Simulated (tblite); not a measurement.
C5H6O.
Atom-mapped SMILES: `[CH3:1][c:2]1[cH:3][cH:4][cH:5][o:6]1` (hydrogens: H7, H8, H9 on C1; H10 on C3; H11 on C4; H12 on C5)

Computed with GFN2-xTB (tblite), gas phase: L-BFGS steps from a force-field or distance-geometry start until the largest atomic force falls under 0.01 eV/Å.

Geometry at step 1:
```
atom  x, y, z in Å
C1      1.9028    0.1503    0.1545
C2      0.4178    0.0405    0.0242
C3     -0.4519   -0.9992    0.1580
C4     -1.7501   -0.4633   -0.0857
C5     -1.5632    0.8681   -0.3282
O6     -0.2542    1.1785   -0.2697
H7      2.1566    0.8642    0.9407
H8      2.3338    0.5133   -0.7802
H9      2.3452   -0.8127    0.3965
H10    -0.2126   -2.0301    0.3961
H11    -2.6910   -0.9891   -0.0682
H12    -2.2320    1.6789   -0.5641
```

Q: Give the atomic forces at this geometry.

A: 
```tsv
atom	Fx (eV/Å)	Fy (eV/Å)	Fz (eV/Å)
C1	-0.094	-0.015	-0.008
C2	0.266	0.146	0.060
C3	-0.182	-0.235	-0.023
C4	0.033	0.267	0.036
C5	-0.020	-0.260	-0.034
O6	-0.055	-0.197	0.043
H7	-0.019	-0.051	-0.062
H8	-0.028	-0.020	0.063
H9	-0.100	0.017	-0.014
H10	-0.082	0.460	-0.118
H11	0.245	0.100	0.002
H12	0.037	-0.212	0.055
```

The largest, 0.48 eV/Å, acts on H10; the rms over all components is 0.145 eV/Å. The forces sum to zero within rounding, as they must for an isolated molecule in no field.

Q: Give the force on H10 in Eh/bohr and in nN.

A: 0.482 eV/Å ÷ 51.422 = 0.00937 Eh/bohr, and 0.482 eV/Å × 1.602 = 0.77 nN.

Q: How far is this geometry from the end of the optimisation?

A: 0.015 eV above it, and 0.027 Å rms away after alignment. The bonds farthest from their final lengths, with half the difference of the two atoms' forces along the bond (positive lengthens):

```csv
bond,now (Å),final (Å),force along bond (eV/Å)
C3–H10,1.085,1.071,-0.33
C4–C5,1.366,1.358,-0.25
C1–C2,1.495,1.487,-0.19
C3–C4,1.425,1.418,-0.01
C4–H11,1.078,1.071,-0.05
C5–H12,1.077,1.072,-0.01
```

The angle farthest from its final value is C1–C2–O6, 116.8° against 118.5°.

What follows is the cost of the whole relaxation. On Arm Neoverse V1, one thread, no GPU, on a shared host, this took under 0.1 s wall.
